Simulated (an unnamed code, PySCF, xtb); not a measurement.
Pair of molecules: HF (SMILES F) (first 2 atoms) with HF (SMILES F); geometry from B3LYP-D3(BJ)/def2-TZVP, rigid monomers moved along the line of their centres of mass till H2···F3 is 1.63 Å.
(charge 0, multiplicity 1):
```csv
atom,x (Å),y (Å),z (Å)
F,-0.0844,0.7166,-0.1492
H,-0.0478,0.5509,0.7670
F,0.3239,-0.0117,2.2459
H,0.9988,-0.6485,2.2432
```

Interaction energies are E(AB) − E(A) − E(B) at the monomers' geometry in the complex; basis-set methods are counterpoise corrected. Rows marked so take none.

Rows in 6-31G* carry no dispersion term and start afresh at each structure (6-31G* with six Cartesian d functions).

The values were computed with the unnamed code with Gaussian orbitals; PySCF for 6-31G* rows; xtb for the GFN methods. Values without a source in brackets are computed.

One of these levels gives -31.0 kJ/mol for the interaction energy. Which?
A) M06-2X/6-31G* (no counterpoise)
B) GFN2-xTB
C) GFN-FF
D) r2SCAN/def2-TZVPPD

A, M06-2X/6-31G* (no counterpoise). The others give -12.6 (GFN-FF), -17.3 (GFN2-xTB), -18.9 (r2SCAN/def2-TZVPPD)
